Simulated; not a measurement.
Input file:

```yaml
crystal:
  periodic: [false, false, false]
  atoms:
    - {symbol: Al, position_ang: [-0.000005, -0.119480, 2.946938]}
    - {symbol: Al, position_ang: [-0.000014, 0.077838, 0.382282]}
    - {symbol: N, position_ang: [-0.000007, -0.302525, -1.274166]}
    - {symbol: H, position_ang: [0.000027, 0.344168, -2.055055]}
basis:
  gaussian: {orbitals: cc-pVDZ}
correlation: {active_space: {ras: {orbitals: [6, 0, 38], electrons: 12, max_holes: 2, max_particles: 2}, fixed_orbitals: true}}
scf: {lower_state_search: full}
output: {forces: true}
```

```sh
$ dft run in.yaml --threads 1 --pin off --events-out ev --progress --plain --max-ram 2393MiB
```

(1) Roughly how long does this take on 1 thread of Arm Neoverse V2, shared host, and how much host memory?

```
544 factors; integrals over basis functions are off by at most 1.0e-3 eV
mean field evaluation 1: about -14652.2420 eV, gradient 5.2e1 eV
mean field evaluation 2: about -14652.2444 eV, gradient 5.2e1 eV
mean field evaluation 4: about -14659.2079 eV, gradient 1.7e1 eV
mean field evaluation 8: about -14660.8573 eV, gradient 1.0e-1 eV
mean field evaluation 16: about -14652.1873 eV, gradient 3.6e1 eV
mean field evaluation 32: about -14659.2052 eV, gradient 1.7e1 eV
mean field -14660.85658073 eV, -538.7765418562 hartree, gradient 3.0e-6 eV, S^2 0.000000; 2 other end points of the search recorded, 0 dependent functions left out
reference -14660.85658073 eV, -538.7765418562 hartree; 17, 17 occupied and 38, 38 virtual orbitals, 544 factors
state -14668.26081776 eV, -539.0486425484 hartree
the calculation of the forces begins
Total energy: -14668.26081776 eV, -539.0486425484 hartree
Atom 0 at    -0.000005    -0.119480     2.946938 Å, force     0.000002    -0.110002     1.271201 eV/Å
Atom 1 at    -0.000014     0.077838     0.382282 Å, force    -0.000009    -0.181887    -1.460049 eV/Å
Atom 2 at    -0.000007    -0.302525    -1.274166 Å, force     0.000012     0.506396     0.614786 eV/Å
Atom 3 at     0.000027     0.344168    -2.055055 Å, force    -0.000005    -0.214507    -0.425937 eV/Å
Dipole moment:     0.000006     0.328382     0.773951 e Å
```

Forces (eV/Å):
```
Al   0.000 -0.110  1.271
Al   0.000 -0.182 -1.460
N    0.000  0.506  0.615
H    0.000 -0.215 -0.426
```

## Answers

(1) 2.9 s wall and 0.22 GiB.
